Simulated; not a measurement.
Nudged elastic band run: CH₅AlF

The input (input.yaml):

```yaml
crystal:
  periodic: [false, false, false]
  atoms:
    - { symbol: Al, position_ang: [-0.031151, 0.112976, 0.80226] }
    - { symbol: F, position_ang: [-0.377698, 1.757633, 0.847221] }
    - { symbol: H, position_ang: [1.493275, -0.264945, 0.550964] }
    - { symbol: H, position_ang: [-1.27308, -0.848143, 0.554012] }
    - { symbol: C, position_ang: [0.049182, -0.195828, 3.16477] }
    - { symbol: H, position_ang: [-0.728177, -0.948904, 3.313004] }
    - { symbol: H, position_ang: [1.092803, -0.476267, 3.323681] }
    - { symbol: H, position_ang: [-0.225055, 0.863377, 3.21559] }
magnetization:
  spin_polarized: true
  initial_magnetization: 1
basis:
  gaussian: { orbitals: def2-SVP }
hamiltonian:
  xc: r2scan
  dispersion: d4
neb:
  order_check: false
  images: 5
  f_tol: 0.05
  max_iterations: 60
  final_atoms:
    - { symbol: Al, position_ang: [0.03184715, 0.39350166, 0.1710316] }
    - { symbol: F, position_ang: [-0.79273338, -0.02018138, 2.02024727] }
    - { symbol: H, position_ang: [1.4336037, -0.30754478, 0.55239055] }
    - { symbol: H, position_ang: [-1.03636376, -0.44213952, -0.68257706] }
    - { symbol: C, position_ang: [-0.03686953, 0.07680376, 3.22164833] }
    - { symbol: H, position_ang: [-0.67325935, -0.31832842, 4.02113313] }
    - { symbol: H, position_ang: [0.87442956, -0.51925204, 3.08822687] }
    - { symbol: H, position_ang: [0.19944462, 1.13703972, 3.37940133] }
  initial_path:
    images:
      - { positions_ang: [[-0.031151, 0.112976, 0.80226], [-0.377698, 1.757633, 0.847221], [1.493275, -0.264945, 0.550964], [-1.27308, -0.848143, 0.554012], [0.049182, -0.195828, 3.16477], [-0.728177, -0.948904, 3.313004], [1.092803, -0.476267, 3.323681], [-0.225055, 0.863377, 3.21559]] }
      - { positions_ang: [[-0.01398166, 0.03072765, 0.5363894], [-0.25169052, 1.17104421, 1.21150514], [1.4552925, -0.23666711, 0.11398347], [-1.28955494, -0.62985472, 0.10699223], [0.02728565, -0.09439608, 3.29858988], [-0.67942325, -0.88180515, 3.53866204], [1.07020496, -0.28770628, 3.53234781], [-0.31803374, 0.92855648, 3.43303204]] }
      - { positions_ang: [[0.00318768, -0.05152071, 0.2705188], [-0.12568303, 0.58445543, 1.57578927], [1.41731001, -0.20838923, -0.32299706], [-1.30602987, -0.41156645, -0.34002754], [0.00538931, 0.00703585, 3.43240976], [-0.63066951, -0.8147063, 3.76432008], [1.04760691, -0.09914555, 3.74101461], [-0.41101249, 0.99373596, 3.65047407]] }
      - { positions_ang: [[0.02035702, -0.13376906, 0.0046482], [0.00032445, -0.00213336, 1.94007341], [1.37932751, -0.18011134, -0.75997759], [-1.32250481, -0.19327817, -0.78704731], [-0.01650704, 0.10846777, 3.56622964], [-0.58191576, -0.74760746, 3.98997811], [1.02500887, 0.08941517, 3.94968142], [-0.50399123, 1.05891544, 3.86791611]] }
      - { positions_ang: [[0.02418706, 0.04198785, 0.06010933], [-0.26402816, -0.00814936, 1.96679803], [1.39741957, -0.22258915, -0.32252154], [-1.22712446, -0.27623195, -0.75222389], [-0.02329453, 0.0979131, 3.4513692], [-0.61236362, -0.60451444, 4.00036312], [0.97481576, -0.1134739, 3.6625299], [-0.26951262, 1.08495687, 3.70507785]] }
      - { positions_ang: [[0.0280171, 0.21774475, 0.11557046], [-0.52838077, -0.01416537, 1.99352265], [1.41551163, -0.26506696, 0.1149345], [-1.13174411, -0.35918573, -0.71740048], [-0.03008203, 0.08735843, 3.33650876], [-0.64281149, -0.46142143, 4.01074812], [0.92462266, -0.31636297, 3.37537839], [-0.035034, 1.11099829, 3.54223959]] }
      - { positions_ang: [[0.03184715, 0.39350166, 0.1710316], [-0.79273338, -0.02018138, 2.02024727], [1.4336037, -0.30754478, 0.55239055], [-1.03636376, -0.44213952, -0.68257706], [-0.03686953, 0.07680376, 3.22164833], [-0.67325935, -0.31832842, 4.02113313], [0.87442956, -0.51925204, 3.08822687], [0.19944462, 1.13703972, 3.37940133]] }
```

Launched with:

```bash
$ dft run input.yaml --threads 2 --pin off --max-ram 3072MiB --backend cpu --events-out ev --progress --plain --runs-dir out
```

Output, in part (warnings, iteration lines):

```
NEB end point (image 0): max|allowed force component| = 1.138e-2 eV/Å (the criterion of neb.relax_end_points is 1.000e-2)
NEB end point (image 6): max|allowed force component| = 2.450e-2 eV/Å (the criterion of neb.relax_end_points is 1.000e-2)
NEB iter   1: max|band force component| = 1.940e1 eV/Å  barrier→ = 3.4986 eV  barrier← = 1.7240 eV  Δτ_max = 0.1972 Å  (368 SCF iters)
NEB iter   2: max|band force component| = 8.103e0 eV/Å  barrier→ = 2.5785 eV  barrier← = 0.8040 eV  Δτ_max = 0.2000 Å  (190 SCF iters)
NEB iter   3: max|band force component| = 3.918e0 eV/Å  barrier→ = 2.0594 eV  barrier← = 0.2848 eV  Δτ_max = 0.2000 Å  (173 SCF iters)
NEB iter   4: max|band force component| = 8.293e0 eV/Å  barrier→ = 1.9847 eV  barrier← = 0.2102 eV  Δτ_max = 0.1010 Å  (169 SCF iters)
NEB iter   5: max|band force component| = 1.623e0 eV/Å  barrier→ = 1.9707 eV  barrier← = 0.1962 eV  Δτ_max = 0.2000 Å  (160 SCF iters)
NEB iter   6: max|band force component| = 2.015e0 eV/Å  barrier→ = 1.9435 eV  barrier← = 0.1689 eV  Δτ_max = 0.1014 Å  (161 SCF iters)
NEB iter   7: max|band force component| = 5.757e-1 eV/Å  barrier→ = 1.9383 eV  barrier← = 0.1637 eV  Δτ_max = 0.1974 Å  (159 SCF iters)
NEB iter   8: max|band force component| = 6.672e-1 eV/Å  barrier→ = 1.9136 eV  barrier← = 0.1391 eV  Δτ_max = 0.1020 Å  (157 SCF iters)
NEB iter   9: max|band force component| = 1.577e0 eV/Å  barrier→ = 1.8878 eV  barrier← = 0.1132 eV  Δτ_max = 0.0501 Å  (160 SCF iters)
NEB iter  10: max|band force component| = 8.284e-1 eV/Å  barrier→ = 1.8623 eV  barrier← = 0.0877 eV  Δτ_max = 0.0996 Å  (159 SCF iters)
NEB iter  11: max|band force component| = 8.937e-1 eV/Å  barrier→ = 1.8324 eV  barrier← = 0.0579 eV  Δτ_max = 0.0508 Å  (157 SCF iters)
NEB iter  12: max|band force component| = 3.617e-1 eV/Å  barrier→ = 1.8224 eV  barrier← = 0.0478 eV  CI = image 4  Δτ_max = 0.1006 Å  (160 SCF iters)
NEB iter  13: max|band force component| = 5.593e-1 eV/Å  barrier→ = 1.8275 eV  barrier← = 0.0529 eV  CI = image 4  Δτ_max = 0.0501 Å  (156 SCF iters)
NEB iter  14: max|band force component| = 1.152e0 eV/Å  barrier→ = 1.8313 eV  barrier← = 0.0567 eV  CI = image 4  Δτ_max = 0.0250 Å  (159 SCF iters)
NEB iter  15: max|band force component| = 6.283e-1 eV/Å  barrier→ = 1.8311 eV  barrier← = 0.0565 eV  CI = image 4  Δτ_max = 0.0499 Å  (159 SCF iters)
NEB iter  16: max|band force component| = 3.850e-1 eV/Å  barrier→ = 1.8241 eV  barrier← = 0.0495 eV  CI = image 4  Δτ_max = 0.0997 Å  (159 SCF iters)
NEB iter  17: max|band force component| = 3.576e-1 eV/Å  barrier→ = 1.8227 eV  barrier← = 0.0481 eV  CI = image 4  Δτ_max = 0.0996 Å  (157 SCF iters)
NEB iter  18: max|band force component| = 2.886e-1 eV/Å  barrier→ = 1.8239 eV  barrier← = 0.0493 eV  CI = image 4  Δτ_max = 0.0995 Å  (158 SCF iters)
NEB iter  19: max|band force component| = 1.565e0 eV/Å  barrier→ = 1.8246 eV  barrier← = 0.0501 eV  CI = image 4  Δτ_max = 0.0500 Å  (157 SCF iters)
NEB iter  20: max|band force component| = 3.366e-1 eV/Å  barrier→ = 1.8247 eV  barrier← = 0.0501 eV  CI = image 4  Δτ_max = 0.0997 Å  (158 SCF iters)
NEB iter  21: max|band force component| = 1.426e-1 eV/Å  barrier→ = 1.8244 eV  barrier← = 0.0498 eV  CI = image 4  Δτ_max = 0.1310 Å  (146 SCF iters)
NEB iter  22: max|band force component| = 3.711e-1 eV/Å  barrier→ = 1.8240 eV  barrier← = 0.0494 eV  CI = image 4  Δτ_max = 0.0659 Å  (165 SCF iters)
NEB iter  23: max|band force component| = 2.142e-1 eV/Å  barrier→ = 1.8239 eV  barrier← = 0.0493 eV  CI = image 4  Δτ_max = 0.0657 Å  (155 SCF iters)
NEB iter  24: max|band force component| = 1.332e-1 eV/Å  barrier→ = 1.8238 eV  barrier← = 0.0492 eV  CI = image 4  Δτ_max = 0.0659 Å  (162 SCF iters)
NEB iter  25: max|band force component| = 3.048e-1 eV/Å  barrier→ = 1.8236 eV  barrier← = 0.0491 eV  CI = image 4  Δτ_max = 0.0332 Å  (160 SCF iters)
NEB iter  26: max|band force component| = 7.514e-2 eV/Å  barrier→ = 1.8233 eV  barrier← = 0.0487 eV  CI = image 4  Δτ_max = 0.0656 Å  (156 SCF iters)
NEB iter  27: max|band force component| = 6.990e-1 eV/Å  barrier→ = 1.8241 eV  barrier← = 0.0496 eV  CI = image 4  Δτ_max = 0.0331 Å  (158 SCF iters)
NEB iter  28: max|band force component| = 2.652e-1 eV/Å  barrier→ = 1.8241 eV  barrier← = 0.0495 eV  CI = image 4  Δτ_max = 0.0665 Å  (159 SCF iters)
NEB iter  29: max|band force component| = 3.006e-1 eV/Å  barrier→ = 1.8239 eV  barrier← = 0.0494 eV  CI = image 4  Δτ_max = 0.0333 Å  (160 SCF iters)
NEB iter  30: max|band force component| = 1.550e-1 eV/Å  barrier→ = 1.8238 eV  barrier← = 0.0493 eV  CI = image 4  Δτ_max = 0.0656 Å  (163 SCF iters)
NEB iter  31: max|band force component| = 5.239e-1 eV/Å  barrier→ = 1.8238 eV  barrier← = 0.0492 eV  CI = image 4  Δτ_max = 0.0328 Å  (156 SCF iters)
NEB iter  32: max|band force component| = 2.713e-1 eV/Å  barrier→ = 1.8237 eV  barrier← = 0.0491 eV  CI = image 4  Δτ_max = 0.0329 Å  (149 SCF iters)
NEB iter  33: max|band force component| = 9.469e-2 eV/Å  barrier→ = 1.8236 eV  barrier← = 0.0490 eV  CI = image 4  Δτ_max = 0.0654 Å  (157 SCF iters)
NEB iter  34: max|band force component| = 1.582e0 eV/Å  barrier→ = 1.8235 eV  barrier← = 0.0489 eV  CI = image 4  Δτ_max = 0.0331 Å  (146 SCF iters)
NEB iter  35: max|band force component| = 6.632e-1 eV/Å  barrier→ = 1.8233 eV  barrier← = 0.0487 eV  CI = image 4  Δτ_max = 0.0659 Å  (154 SCF iters)
NEB iter  36: max|band force component| = 1.101e0 eV/Å  barrier→ = 1.8233 eV  barrier← = 0.0487 eV  CI = image 4  Δτ_max = 0.0330 Å  (159 SCF iters)
NEB iter  37: max|band force component| = 3.011e-1 eV/Å  barrier→ = 1.8232 eV  barrier← = 0.0486 eV  CI = image 4  Δτ_max = 0.0662 Å  (154 SCF iters)
NEB iter  38: max|band force component| = 1.746e-1 eV/Å  barrier→ = 1.8231 eV  barrier← = 0.0486 eV  CI = image 4  Δτ_max = 0.0661 Å  (156 SCF iters)
NEB iter  39: max|band force component| = 2.573e-1 eV/Å  barrier→ = 1.8231 eV  barrier← = 0.0486 eV  CI = image 4  Δτ_max = 0.0332 Å  (150 SCF iters)
NEB iter  40: max|band force component| = 2.386e-1 eV/Å  barrier→ = 1.8231 eV  barrier← = 0.0485 eV  CI = image 4  Δτ_max = 0.0330 Å  (149 SCF iters)
NEB iter  41: max|band force component| = 3.834e-1 eV/Å  barrier→ = 1.8231 eV  barrier← = 0.0485 eV  CI = image 4  Δτ_max = 0.0165 Å  (149 SCF iters)
NEB iter  42: max|band force component| = 8.852e-2 eV/Å  barrier→ = 1.8231 eV  barrier← = 0.0485 eV  CI = image 4  Δτ_max = 0.0332 Å  (150 SCF iters)
NEB iter  43: max|band force component| = 8.484e-2 eV/Å  barrier→ = 1.8231 eV  barrier← = 0.0485 eV  CI = image 4  Δτ_max = 0.0165 Å  (151 SCF iters)
NEB iter  44: max|band force component| = 1.499e-1 eV/Å  barrier→ = 1.8230 eV  barrier← = 0.0485 eV  CI = image 4  Δτ_max = 0.0082 Å  (152 SCF iters)
NEB iter  45: max|band force component| = 6.025e-2 eV/Å  barrier→ = 1.8230 eV  barrier← = 0.0485 eV  CI = image 4  Δτ_max = 0.0165 Å  (149 SCF iters)
NEB iter  46: max|band force component| = 8.569e-2 eV/Å  barrier→ = 1.8230 eV  barrier← = 0.0485 eV  CI = image 4  Δτ_max = 0.0082 Å  (142 SCF iters)
NEB iter  47: max|band force component| = 1.209e-1 eV/Å  barrier→ = 1.8230 eV  barrier← = 0.0485 eV  CI = image 4  Δτ_max = 0.0041 Å  (135 SCF iters)
NEB iter  48: max|band force component| = 6.185e-2 eV/Å  barrier→ = 1.8230 eV  barrier← = 0.0485 eV  CI = image 4  Δτ_max = 0.0083 Å  (126 SCF iters)
NEB iter  49: max|band force component| = 6.330e-2 eV/Å  barrier→ = 1.8230 eV  barrier← = 0.0485 eV  CI = image 4  Δτ_max = 0.0082 Å  (134 SCF iters)
NEB iter  50: max|band force component| = 6.727e-2 eV/Å  barrier→ = 1.8230 eV  barrier← = 0.0485 eV  CI = image 4  Δτ_max = 0.0082 Å  (135 SCF iters)
NEB iter  51: max|band force component| = 2.070e-1 eV/Å  barrier→ = 1.8230 eV  barrier← = 0.0485 eV  CI = image 4  Δτ_max = 0.0041 Å  (134 SCF iters)
NEB iter  52: max|band force component| = 6.713e-2 eV/Å  barrier→ = 1.8230 eV  barrier← = 0.0485 eV  CI = image 4  Δτ_max = 0.0082 Å  (130 SCF iters)
NEB iter  53: max|band force component| = 6.388e-2 eV/Å  barrier→ = 1.8230 eV  barrier← = 0.0485 eV  CI = image 4  Δτ_max = 0.0164 Å  (133 SCF iters)
NEB iter  54: max|band force component| = 3.776e-1 eV/Å  barrier→ = 1.8230 eV  barrier← = 0.0485 eV  CI = image 4  Δτ_max = 0.0082 Å  (149 SCF iters)
NEB iter  55: max|band force component| = 6.562e-2 eV/Å  barrier→ = 1.8230 eV  barrier← = 0.0485 eV  CI = image 4  Δτ_max = 0.0165 Å  (130 SCF iters)
NEB iter  56: max|band force component| = 7.081e-2 eV/Å  barrier→ = 1.8230 eV  barrier← = 0.0485 eV  CI = image 4  Δτ_max = 0.0330 Å  (143 SCF iters)
NEB iter  57: max|band force component| = 2.792e-1 eV/Å  barrier→ = 1.8230 eV  barrier← = 0.0485 eV  CI = image 4  Δτ_max = 0.0164 Å  (142 SCF iters)
NEB iter  58: max|band force component| = 8.676e-2 eV/Å  barrier→ = 1.8230 eV  barrier← = 0.0485 eV  CI = image 4  Δτ_max = 0.0331 Å  (144 SCF iters)
NEB iter  59: max|band force component| = 1.423e-1 eV/Å  barrier→ = 1.8230 eV  barrier← = 0.0485 eV  CI = image 4  Δτ_max = 0.0165 Å  (140 SCF iters)
NEB iter  60: max|band force component| = 8.133e-2 eV/Å  barrier→ = 1.8230 eV  barrier← = 0.0485 eV  CI = image 4  Δτ_max = 0.0331 Å  (138 SCF iters)
Error: NEB band did not converge after 60 iterations: max|band force component| = 8.13e-2 eV/Å (threshold 5.0e-2); raise `neb.max_iterations` in a new run, which can start from the last band evaluated (`neb.initial_path`, with `crystal.atoms` and `neb.final_atoms` set to its first and last images), …
```

It did not converge within its limit. The band didn't meet its force threshold, so its energies are provisional: the largest band force was still 0.08 eV/Å, and over the last iterations the top stayed at 1.82 eV. Neighbouring images lie up to 2.4 Å apart, so the band is torn or far too coarse.

Final band (atoms are numbered from 1 in the order of the input):

```csv
image,path coordinate (Å),energy (eV),F2–C5 (Å)
0,0.00,0.00,3.06
1,2.40,0.15,2.98
2,4.80,0.42,3.27
3,7.20,0.36,3.22
4,9.58,1.82,1.42
5,10.60,1.80,1.42
6,11.62,1.77,1.42
```

Time of the run: 22 min on 2 threads of Arm Neoverse N1, on a shared host, peak memory 0.2 GiB.
